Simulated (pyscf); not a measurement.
Elementary routes open to •O–CH₂–CH₂–OH in the gas phase (doublet surface):
A. oxirane (SMILES C1CO1) + hydroxyl (OH•) (C–O broken; C–O formed)
B. •H₂C–O–CH₂–OH (C–C broken; C–O formed)
C. HO–CH•–CH₂–OH (C–H broken; H–O formed)

Optimised with ωB97X-D3(BJ)/def2-SVP in PySCF.

Rank the routes by free-energy barrier at 1200 K, lowest first, for ωB97M-D3(BJ)/def2-TZVP energies (ideal gas, 1 atm, RRHO with modes under 100 cm⁻¹ raised to 100, one conformer, R ln 2 for chiral ones without a mode under 150 cm⁻¹).

C (125.2 kJ/mol), B (201.5 kJ/mol), A (207.4 kJ/mol)

Route C is the fastest of these, ahead of the next by 76.3 kJ/mol. The most stable products are those of C (ΔG = -42.7 kJ/mol), so kinetics and thermodynamics agree. At 298 K C is still the fastest. A: On the reactant side the descent ends in a point that may be a rotor saddle (no frequency run), 10.0 kJ/mol over the lowest minimum found and 215.5 kJ/mol under the saddle at ωB97X-D3(BJ)/def2-TZVP. C: On the product side the descent ends in a point that may be a rotor saddle (no frequency run), 14.8 kJ/mol over the lowest minimum found and 151.8 kJ/mol under the saddle at ωB97X-D3(BJ)/def2-TZVP. Under all of these lies the exit to H₂C=O + •H₂C–OH (no saddle counted: cutting one bond, which may have a small barrier of its own, costs +59.6 kJ/mol in electronic energy at ωB97M-D3(BJ)/def2-TZVP, and far less in free energy at 1200 K, since two fragments gain entropy). Only these routes are compared; each barrier is that of the saddle found, and lower ones may exist. Left out: orbital degeneracy and the spin-orbit lowering of OH.
